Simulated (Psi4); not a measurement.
**CH3F (fluoromethane): HF/cc-pVTZ-F12 (density fitting, sweep point 2)**

Aim: the vertical ionisation energy of CH3F (fluoromethane) at HF/cc-pVTZ-F12 (density fitting, sweep point 2), from 2 runs. 

The calculation is run with Psi4 1.11.

## Step 1: The structure to begin with

CH3F has 5 atoms, charge 0, and is taken as a singlet. As SMILES, `CF`. The shape is that of a PBE0-D4/def2-TZVP optimisation.

Bond lengths: C1–F2 1.376 Å, C1–H3 1.092 Å, C1–H4 1.092 Å, C1–H5 1.092 Å. Angles: F2–C1–H3 109.1°, F2–C1–H4 109.1°, F2–C1–H5 109.1°, H3–C1–H4 109.9°, H3–C1–H5 109.9°, H4–C1–H5 109.9°.

## Step 2: A single-point energy at HF/cc-pVTZ-F12 (density fitting, sweep point 2)

The input, job.dat:

```
memory 1600 mb

molecule {
  0 1
  C     -0.050700     0.032900     0.007800
  F      1.094100    -0.710500    -0.168600
  H     -0.918700    -0.626900    -0.058000
  H     -0.104800     0.796000    -0.772000
  H     -0.019800     0.508500     0.990700
  symmetry c1
}

set basis cc-pVTZ-F12
set puream true
set scf_type df

result, w = energy("hf", return_wfn=True)
print_variables()
```

Command:

```console
$ psi4 -n 1 job.dat job.out
```

job.out:

```text
[...]
  Running in c1 symmetry.
[...]
  Nuclear repulsion =   37.451250055602642
[...]
  Multiplicity = 1
[...]
  Nalpha       = 9
  Nbeta        = 9
[...]
    Number of basis functions: 160
[...]
   @DF-RHF iter   1:  -139.06969969191624   -6.05109e-01   1.69841e-03 ADIIS/DIIS
[...]
   @DF-RHF iter   7:  -139.10626838205684   -1.13927e-07   3.21826e-07 DIIS
[...]
    Orbital Energies [Eh]
    ---------------------
    Doubly Occupied:
       1A    -26.276533     2A    -11.305763     3A     -1.589607
       4A     -0.954089     5A     -0.697353     6A     -0.697339
       7A     -0.677194     8A     -0.529804     9A     -0.529779
[...]
  @DF-RHF Final Energy:  -139.10626838205684
   => Energetics <=
    Nuclear Repulsion Energy =             37.4512500556026424
    One-Electron Energy =                -266.6000649370919291
    Two-Electron Energy =                  90.0425464994324329
    Total Energy =                       -139.1062683820568395
[...]
 Multipole Moments:
 ------------------------------------------------------------------------------------
     Multipole            Electronic (a.u.)      Nuclear  (a.u.)        Total (a.u.)
 ------------------------------------------------------------------------------------
 L = 1.  Multiply by 2.5417464519 to convert [e a0] to [Debye]
 Dipole X            :          2.4023683           -3.0609235           -0.6585552
 Dipole Y            :         -1.5602099            1.9878344            0.4276245
 Dipole Z            :         -0.3701565            0.4716312            0.1014747
 Magnitude           :                                                    0.7917417
[...]
```

Wall time 1.8 s (1 thread of Intel Xeon 6975P-C (Granite Rapids), shared host); peak memory 0.28 GiB.

## Step 3: The doublet cation, same level

The input, ch3f.in:

```
memory 1.6 GB

molecule geom {
  1 2
  C     -0.050700     0.032900     0.007800
  F      1.094100    -0.710500    -0.168600
  H     -0.918700    -0.626900    -0.058000
  H     -0.104800     0.796000    -0.772000
  H     -0.019800     0.508500     0.990700
  symmetry c1
}

set {
  reference uhf
  puream true
  scf_type df
  maxiter 150
}

result, w = energy("hf/cc-pVTZ-F12", return_wfn=True)
```

Command:

```console
$ psi4 -n 1 ch3f.in ch3f.out
```

ch3f.out:

```text
[...]
  Running in c1 symmetry.
[...]
  Nuclear repulsion =   37.451250055602642
[...]
  Multiplicity = 2
[...]
  Nalpha       = 9
  Nbeta        = 8
[...]
    Number of basis functions: 160
[...]
   @DF-UHF iter   1:  -138.57479320214907   -1.10203e-01   1.71300e-03 DIIS/ADIIS
[...]
   @DF-UHF iter  16:  -138.65159115511233   -1.51725e-07   2.17146e-07 DIIS
[...]
   @S^2 Observed:                7.623233409E-01
[...]
    Orbital Energies [Eh]
    ---------------------
    Alpha Occupied:
       1A    -26.851578     2A    -11.619059     3A     -2.139623
       4A     -1.338251     5A     -1.275367     6A     -1.177871
       7A     -1.107986     8A     -0.894364     9A     -0.869315
    Alpha Virtual:
      10A     -0.119814    11A     -0.103779    12A     -0.081429
      13A     -0.079233    14A     -0.012539    15A     -0.002233
      16A      0.001651    17A      0.015194    18A      0.016323
      19A      0.020778    20A      0.067351    21A      0.129720
      22A      0.133087    23A      0.134594    24A      0.234373
      25A      0.237409    26A      0.245044    27A      0.246524
[...]
  @DF-UHF Final Energy:  -138.65159115511233
   => Energetics <=
    Nuclear Repulsion Energy =             37.4512500556026424
    One-Electron Energy =                -259.2686202368609543
    Two-Electron Energy =                  83.1657790261459695
    Total Energy =                       -138.6515911551123281
  UHF NO Occupations:
  HONO-2 :    7  A 1.9985595
  HONO-1 :    8  A 1.9963511
[...]
 Multipole Moments:
 ------------------------------------------------------------------------------------
     Multipole            Electronic (a.u.)      Nuclear  (a.u.)        Total (a.u.)
 ------------------------------------------------------------------------------------
 L = 1.  Multiply by 2.5417464519 to convert [e a0] to [Debye]
 Dipole X            :          2.4072444           -3.0609235           -0.6536791
 Dipole Y            :         -1.4948594            1.9878344            0.4929750
 Dipole Z            :         -0.3901175            0.4716312            0.0815137
 Magnitude           :                                                    0.8227789
[...]
```

Wall time 2.2 s (1 thread of Intel Xeon 6975P-C (Granite Rapids), shared host); peak memory 0.29 GiB.

## Step 4: Summary of results

At HF/cc-pVTZ-F12 (density fitting, sweep point 2):

| quantity | value |
| --- | --- |
| singlet CH3F: total energy | -139.10627 Eh |
| singlet CH3F: dipole moment | 2.01 D |
| singlet CH3F: HOMO energy | -14.42 eV |
| singlet CH3F: LUMO energy | 1.47 eV |
| singlet CH3F: HOMO–LUMO gap | 15.89 eV |
| doublet cation: total energy | -138.65159 Eh |
| doublet cation: HOMO energy (highest over α and β) | -23.36 eV |
| doublet cation: LUMO energy (lowest over α and β) | -9.68 eV |
| doublet cation: ⟨S²⟩ | 0.762 |
| vertical ionisation energy (to the doublet cation) | 12.372 eV |

**Reading.** Removing an electron at fixed nuclei costs 12.37 eV (1194 kJ/mol). The negative HOMO energy of the first species, 14.42 eV, lies 2.04 eV above that difference.
